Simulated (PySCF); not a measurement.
**C3H8 (propane): levels of theory compared**

Aim: a comparison of 6 runs (HF/STO-3G, HF/3-21G, B3LYP/def2-SVP, M06-2X/def2-SVP, SVWN5/def2-SVP, wB97M-V/def2-SVP) of C3H8 (propane). 

The calculation is run with PySCF 2.14.0.

2 further runs of the same task are left out: 2 set aside as unsound or not needed.

## Step 1: Starting point

The species is C3H8 (11 atoms), meant as a singlet with charge 0. As SMILES, `CCC`. The C1–H6 distance was set to 1.967 Å, away from the relaxed value. At this shape a bond of the SMILES string is far longer than usual.

Bond lengths: C1–C2 1.519 Å, C2–C3 1.519 Å, C1–H4 1.094 Å, C1–H5 1.094 Å, C2–H7 1.095 Å, C2–H8 1.095 Å, C3–H9 1.093 Å, C3–H10 1.094 Å, C3–H11 1.094 Å. Some angles: C1–C2–C3 112.7°, C1–C2–H7 109.5°, C1–C2–H8 109.5°, C3–C2–H7 109.5°, C3–C2–H8 109.5°, C2–C1–H4 111.1°, C2–C1–H5 111.1°, C2–C3–H9 111.7°, C2–C3–H10 111.0°, C2–C3–H11 111.1°.

## Step 2: A single-point energy at HF/STO-3G (run 1)

Input file job.py:

```python
from pyscf import gto, scf

mol = gto.Mole()
mol.atom = '''
C     -0.440529     0.233491    -1.640033
C      0.898342    -0.785450     0.686409
C      2.879342    -2.763048     0.047493
H     -1.400321    -1.281503    -2.667666
H      0.901554     1.111647    -2.944133
H     -2.988980     2.787724    -0.749843
H      1.788403     0.777354     1.710830
H     -0.494386    -1.597654     1.984273
H      3.821748    -3.474341     1.741254
H      4.331407    -1.983347    -1.200105
H      2.030288    -4.377441    -0.925149
'''
mol.verbose = 3
mol.max_memory = 1860
mol.basis = 'sto-3g'
mol.unit = 'bohr'
mol.build()

mf = scf.RHF(mol)
mf.conv_tol = 1e-10
mf.kernel()
if not mf.converged:
    mf = mf.newton().run(mf.mo_coeff, mf.mo_occ)

e_final = mf.e_tot
print(f'total energy: {e_final:.8f} hartree')
```

Command:

```sh
$ OMP_NUM_THREADS=1 python job.py
```

Log:

```text
converged SCF energy = -116.664101763763
total energy: -116.66410176 hartree
```

It took 0.83 s on 1 thread of Intel Xeon at 2.70GHz, shared host; peak memory 0.1 GiB.

## Step 3: The energy at HF/3-21G (run 2)

Input file input.py:

```python
from pyscf import gto

system = gto.M(
    atom='''
C     -0.440529     0.233491    -1.640033
C      0.898342    -0.785450     0.686409
C      2.879342    -2.763048     0.047493
H     -1.400321    -1.281503    -2.667666
H      0.901554     1.111647    -2.944133
H     -2.988980     2.787724    -0.749843
H      1.788403     0.777354     1.710830
H     -0.494386    -1.597654     1.984273
H      3.821748    -3.474341     1.741254
H      4.331407    -1.983347    -1.200105
H      2.030288    -4.377441    -0.925149
''',
    verbose=4,
    max_memory=1860,
    spin=0,
    charge=0,
    unit='bohr',
    basis='3-21g',
)

myscf = system.RHF()
myscf.conv_tol = 1e-10
myscf.kernel()
if not myscf.converged:
    myscf = myscf.newton().run(myscf.mo_coeff, myscf.mo_occ)

e_tot = myscf.e_tot
print('E(%s) = %.9f' % ('HF', e_tot))
```

Command:

```sh
$ OMP_NUM_THREADS=1 python input.py
```

Log:

```text
PySCF version 2.14.0

[... 63 lines left out ...]
converged SCF energy = -117.468263144958
E(HF) = -117.468263145
```

Run time: 1.1 s. Hardware: 1 thread of Intel Xeon at 2.70GHz, shared host; peak memory 0.12 GiB.

## Step 4: The energy at B3LYP/def2-SVP (run 3)

Input file run.py:

```python
from pyscf import gto, dft

mol = gto.M(
    atom=[
    ('C', (-0.233118, 0.123558, -0.867868)),
    ('C', (0.475382, -0.415642, 0.363232)),
    ('C', (1.523682, -1.462142, 0.025132)),
    ('H', (-0.741018, -0.678142, -1.411668)),
    ('H', (0.477082, 0.588258, -1.557968)),
    ('H', (-1.581700, 1.475200, -0.396800)),
    ('H', (0.946382, 0.411358, 0.905332)),
    ('H', (-0.261618, -0.845442, 1.050032)),
    ('H', (2.022382, -1.838542, 0.921432)),
    ('H', (2.292082, -1.049542, -0.635068)),
    ('H', (1.074382, -2.316442, -0.489568)),
],
    basis='def2-svp',
    max_memory=1860,
    verbose=3,
)

ks = dft.RKS(mol, xc='b3lyp')
ks.grids.level = 5
ks.conv_tol = 1e-10
ks.kernel()
if not ks.converged:
    ks = ks.newton().run(ks.mo_coeff, ks.mo_occ)

e_final = ks.e_tot
print('Final energy', e_final)
```

Command:

```sh
$ OMP_NUM_THREADS=1 python run.py
```

Log:

```text
converged SCF energy = -118.935527210586
Final energy -118.93552721058602
```

It took 23 s on 1 thread of Intel Xeon at 2.70GHz, shared host; peak memory 0.41 GiB.

Runs 4 to 5 aren't shown in full; the table further down has their settings and results.

## Step 5: The energy at wB97M-V/def2-SVP (run 6)

Input file calc.py:

```python
from pyscf import gto, dft

mol = gto.M(
    atom='''
C   -0.233118   0.123558  -0.867868
C    0.475382  -0.415642   0.363232
C    1.523682  -1.462142   0.025132
H   -0.741018  -0.678142  -1.411668
H    0.477082   0.588258  -1.557968
H   -1.581700   1.475200  -0.396800
H    0.946382   0.411358   0.905332
H   -0.261618  -0.845442   1.050032
H    2.022382  -1.838542   0.921432
H    2.292082  -1.049542  -0.635068
H    1.074382  -2.316442  -0.489568
''',
    charge=0,
    basis='def2-svp',
    verbose=3,
    max_memory=1860,
)

myscf = dft.RKS(mol)
myscf.xc = 'wb97m-v'
myscf.nlcgrids.level = 1
myscf.conv_tol = 1e-10
myscf.grids.level = 5
myscf.kernel()
if not myscf.converged:
    myscf = myscf.newton().run(myscf.mo_coeff, myscf.mo_occ)

e_tot = myscf.e_tot
print('Final energy', e_tot)
```

Command:

```sh
$ OMP_NUM_THREADS=1 python calc.py
```

Log:

```text
converged SCF energy = -118.832229757945
Final energy -118.8322297579446
```

It took 2 min on 1 thread of Intel Xeon at 2.70GHz, shared host; peak memory 0.46 GiB.

## Step 6: The series

```
run             level  integration grid  nlc grid  energy (Eh)  dipole moment (D)  HOMO energy (eV)  LUMO energy (eV)  wall time
  1         HF/STO-3G                 –         –  -116.664102               0.77             -7.78              5.96     0.83 s
  2          HF/3-21G                 –         –  -117.468263               1.56             -9.69              2.99      1.1 s
  3    B3LYP/def2-SVP                 5         –  -118.935527               1.42             -7.39             -1.61       23 s
  4   M06-2X/def2-SVP                 5         –  -118.844628               1.32             -8.57             -0.44       41 s
  5    SVWN5/def2-SVP                 5         –  -117.775517               1.18             -6.55             -2.36       13 s
  6  wB97M-V/def2-SVP                 5         1  -118.832230               1.32             -9.64              0.70      2 min
```

## Step 7: Summary of results

| quantity | value |
| --- | --- |
| run 6: total energy | -118.83223 Eh |
| run 6: dipole moment | 1.32 D |
| run 6: HOMO energy | -9.64 eV |
| run 6: LUMO energy | 0.70 eV |
| run 6: HOMO–LUMO gap | 10.34 eV |

The dipole moment (its size) runs from 0.77 D (HF/STO-3G) to 1.56 D (HF/3-21G). The HOMO–LUMO gap runs from 4.19 eV (SVWN5/def2-SVP) to 13.74 eV (HF/STO-3G). The two ends differ in method and basis. Totals of different functionals can't be ranked against each other. In run 1 the basis is minimal, so the values are rough. In runs 1, 2, 3, 4, 5, 6 a closed-shell determinant meets a far-stretched bond, which it describes badly. All runs together took 3.3 min, the longest 2 min.
